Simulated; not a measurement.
FH4NSi, SMILES `N[SiH2]F`. Charge 0, multiplicity 1.

```
atom    x (Å)    y (Å)    z (Å)
  N1   0.1526   0.9333   0.4508
 Si2  -0.1627  -0.5224  -0.3593
  F3   0.5411  -1.8126   0.2847
  H4  -0.3113   1.1760   1.3102
  H5   1.0252   1.4234   0.3454
  H6   0.3726  -0.4146  -1.7342
  H7  -1.6175  -0.7831  -0.2976
```

(1) What are the harmonic wavenumbers in cm⁻¹ at PBE0-D4/def2-TZVP (finite differences of forces, unscaled)? (Estimate.)

(2) Is this a minimum?

(3) Give the ideal-gas thermochemistry at 298.15 K and 1 bar (rigid rotor, harmonic oscillator; point group Cs, symmetry number 1).

(4) And at 400, 500, 600, 800 and 1000 K?

Answers

(1) Computed: 266, 295, 381, 561, 801, 829, 899, 904, 941, 963, 1585, 2256, 2262, 3616, 3711.

(2) Yes, all 15 modes are real.

(3) Zero-point energy 121.2 kJ/mol; H(298) − E = 135.7 kJ/mol; entropy 281.7 J/(mol·K), of which translation 160.9, rotation 97.7, vibration 23.1; G(298) − E = 51.7 kJ/mol.

(4) 
| T (K) | H − E (kJ/mol) | S (J/mol/K) | G − E (kJ/mol) |
| --- | --- | --- | --- |
| 400 | 143.8 | 304.9 | 21.9 |
| 500 | 152.9 | 325.1 | -9.7 |
| 600 | 162.9 | 343.3 | -43.1 |
| 800 | 185.0 | 375.0 | -115.0 |
| 1000 | 209.1 | 401.8 | -192.8 |

Wall-clock times of runs on this molecule (7 atoms): PBE0-D4/def2-TZVP relaxation, 12 s; PBE0-D4/def2-TZVP vibrational analysis, 43 s. They ran on 2 threads (processor not recorded). The program was a development build.
